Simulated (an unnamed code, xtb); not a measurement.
Molecule: CH₃S, charge 0, multiplicity 2. It need not be the lowest isomer of its formula. SMILES: C[S]

Atoms: C1, S2, H3, H4, H5. Bonds: C1-S2, C1-H3, C1-H4, C1-H5.

Optimised bond lengths (Å) and angles (degrees) at several levels: GFN-FF with xtb; HF/def2-TZVP with the unnamed code; SVWN5/def2-TZVP with the unnamed code; PBE/def2-TZVP with the unnamed code; r2SCAN/def2-TZVP with the unnamed code; PBE0/def2-TZVP with the unnamed code; MP2/def2-TZVP with the unnamed code.

| coordinate | GFN-FF | HF/def2-TZVP | SVWN5/def2-TZVP | PBE/def2-TZVP | r2SCAN/def2-TZVP | PBE0/def2-TZVP | MP2/def2-TZVP |
|---|---|---|---|---|---|---|---|
| C1-S2 | 1.712 | 1.801 | 1.762 | 1.792 | 1.788 | 1.782 | 1.792 |
| C1-H3 | 1.089 | 1.084 | 1.110 | 1.105 | 1.096 | 1.096 | ___ |
| C1-H4 | 1.088 | 1.080 | 1.102 | 1.099 | 1.091 | 1.091 | ___ |
| S2-C1-H3 | 110.3 | 106.9 | 106.1 | 106.2 | 106.3 | 106.4 | 106.4 |
| S2-C1-H4 | 110.3 | 111.0 | 112.8 | 112.1 | 111.9 | 111.9 | ___ |
| H3-C1-H4 | 108.6 | 108.6 | 106.7 | 107.5 | 107.7 | 107.8 | ___ |
| H4-C1-H5 | 108.6 | 110.5 | 111.2 | 111.1 | 111.0 | 110.9 | ___ |

Q: Some entries are withheld; supply them.

A: 
- C1-H3, MP2/def2-TZVP: 1.094
- C1-H4, MP2/def2-TZVP: 1.089
- S2-C1-H4, MP2/def2-TZVP: 111.6
- H3-C1-H4, MP2/def2-TZVP: 108.1
- H4-C1-H5, MP2/def2-TZVP: 110.8
